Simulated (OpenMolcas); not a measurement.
**SiH3 (silyl radical) at 3 levels**

Aim: a comparison of 3 runs (UHF/STO-3G, U-r2SCAN/STO-3G, UB3LYP/STO-3G) of SiH3 (silyl radical). 

Program for the calculation: OpenMolcas 26.06.

## 1. The molecule

SiH3: 4 atoms, total charge 0, spin state doublet. SMILES: `[SiH3]`. The Si1–H2 distance was set to 1.811 Å, away from the relaxed value.

Bond lengths: Si1–H3 1.449 Å, Si1–H4 1.448 Å. Angles: H3–Si1–H4 115.3°. A long bond or contact: Si1–H2 1.811 Å.

## 2. A single-point energy at UHF/STO-3G (run 1)

struct.xyz reads:

```xyz
4

Si     0.111422    -0.189070    -0.420273
H      0.587110     0.661780     1.105640
H     -0.290098    -1.571760    -0.261793
H     -0.693848     0.588540    -1.339123
```

run.input reads:

```
&GATEWAY
  BasLib=$CurrDir
  Coord=struct.xyz
  Basis=STO-3G
  Group=NoSym

&SEWARD

&SCF
  UHF
  Spin=2
  Thresholds=1e-10 1e-07 1e-07 1e-05
  PrOrbitals=1 1
```

The basis set STO-3G is read from a file made from the Basis Set Exchange's data (not shown).

Run with:

```bash
$ export MOLCAS_MEM=1860
$ pymolcas run.input > run.log
```

Standard output:

```text
--- Start Module: gateway ---
[...]
--- Stop Module: gateway /rc=_RC_ALL_IS_WELL_ ---
--- Start Module: seward ---
[...]
      Basis functions           12
--- Stop Module: seward /rc=_RC_ALL_IS_WELL_ ---
--- Start Module: scf ---
[...]
       Convergence after  14 Iterations
[...]
::    Total SCF energy                               -287.2167297728
[...]
      Total spin, S                                     0.5047694818
[...]
      Total electronic charge=   17.000000
      Total            charge=   -0.000000
[...]
      Dipole Moment (debye):
      Origin of the operator (angstrom)=    0.0877   -0.1811   -0.3954
                   X=  6.8873E-02               Y= -1.8317E-01               Z= -3.9133E-01           Total=  4.3754E-01
      Quadrupole Moment (debye*angstrom):
[...]
--- Stop Module: scf /rc=_RC_ALL_IS_WELL_ ---
[...]
```

Run time: 2.5 s. Hardware: 1 thread of Arm Neoverse N1, shared host; peak memory 0.37 GiB.

## 3. A single-point energy at U-r2SCAN/STO-3G (run 2)

struct.xyz is that of step 2.

run.inp reads:

```
>>> EXPORT MOLCAS_PRINT=2

&GATEWAY
  BASLIB
  $CurrDir
  COORD
  struct.xyz
  BASIS
  STO-3G
  GROUP
  NoSym

&SEWARD
  GRIDINPUT
  Grid=UltraFine
  End of Grid

&SCF
  UHF
  SPIN
  2
  KSDFT
  2
  1.0 MGGA_X_R2SCAN
  1.0 MGGA_C_R2SCAN
  THRESHOLDS
  1e-10 1e-07 1e-07 1e-05
  PRORBITALS
  1 1
```

The basis set STO-3G is read from a file made from the Basis Set Exchange's data (not shown).

Run with:

```bash
$ export MOLCAS_MEM=1860
$ pymolcas run.inp > run.log
```

Standard output:

```text
--- Start Module: gateway ---
[...]
--- Stop Module: gateway /rc=_RC_ALL_IS_WELL_ ---
--- Start Module: seward ---
[...]
      Basis functions           12
--- Stop Module: seward /rc=_RC_ALL_IS_WELL_ ---
--- Start Module: scf ---
[...]
       Convergence after  14 Iterations
[...]
::    Total KS-DFT energy                            -287.7762821364
[...]
      Total spin, S                                     0.5014006796
[...]
      Total electronic charge=   17.000000
      Total            charge=   -0.000000
[...]
      Dipole Moment (debye):
      Origin of the operator (angstrom)=    0.0877   -0.1811   -0.3954
                   X= -3.2865E-02               Y= -1.7076E-01               Z= -3.2869E-01           Total=  3.7186E-01
      Quadrupole Moment (debye*angstrom):
[...]
--- Stop Module: scf /rc=_RC_ALL_IS_WELL_ ---
[...]
```

Wall time 9.9 s (1 thread of Arm Neoverse N1, shared host); peak memory 0.37 GiB.

## 4. The energy at UB3LYP/STO-3G (run 3)

struct.xyz is that of step 3.

run.inp reads:

```
* H3Si Kohn-Sham DFT
>>> EXPORT MOLCAS_PRINT=2

&gateway
 baslib = $CurrDir
 coord = struct.xyz
 basis = STO-3G
 group = NoSym

&seward
 gridinput
 Grid=UltraFine
 End of Grid

&scf
 uhf
 spin = 2
 ksdft = B3LYP
 thresholds = 1e-10 1e-07 1e-07 1e-05
 prorbitals = 1 1
```

The basis set STO-3G is read from a file made from the Basis Set Exchange's data (not shown).

Run with:

```bash
$ export MOLCAS_MEM=1860
$ pymolcas run.inp > run.log
```

Standard output:

```text
--- Start Module: gateway ---
[...]
--- Stop Module: gateway /rc=_RC_ALL_IS_WELL_ ---
--- Start Module: seward ---
[...]
      Basis functions           12
--- Stop Module: seward /rc=_RC_ALL_IS_WELL_ ---
--- Start Module: scf ---
[...]
       Convergence after  12 Iterations
[...]
::    Total KS-DFT energy                            -287.8088225356
[...]
      Total spin, S                                     0.5004723942
[...]
      Total electronic charge=   17.000000
      Total            charge=   -0.000000
[...]
      Dipole Moment (debye):
      Origin of the operator (angstrom)=    0.0877   -0.1811   -0.3954
                   X= -7.4371E-02               Y= -1.6713E-01               Z= -3.0584E-01           Total=  3.5637E-01
      Quadrupole Moment (debye*angstrom):
[...]
--- Stop Module: scf /rc=_RC_ALL_IS_WELL_ ---
[...]
```

Run time: 7.5 s. Hardware: 1 thread of Arm Neoverse N1, shared host; peak memory 0.37 GiB.

## 5. Overview of the runs

```csv
run,level,integration grid,energy (Eh),dipole moment (D),HOMO energy (eV),LUMO energy (eV),wall time
1,UHF/STO-3G,–,-287.216730,0.44,-5.97,7.11,2.5 s
2,U-r2SCAN/STO-3G,UltraFine,-287.776282,0.37,-1.85,1.50,9.9 s
3,UB3LYP/STO-3G,UltraFine,-287.808823,0.36,-2.48,1.57,7.5 s
```

## 6. What came out

| quantity | value |
| --- | --- |
| run 3: total energy | -287.80882 Eh |
| run 3: dipole moment | 0.36 D |
| run 3: HOMO energy (highest over α and β) | -2.48 eV |
| run 3: LUMO energy (lowest over α and β) | 1.57 eV |
| run 3: ⟨S²⟩ | 0.751 |

What this shows: The dipole moment (its size) runs from 0.36 D (UB3LYP/STO-3G) to 0.44 D (UHF/STO-3G). Totals of different functionals can't be ranked against each other. In runs 1, 2, 3 the basis is minimal, so the values are rough. All runs together took 20 s, the longest 9.9 s.
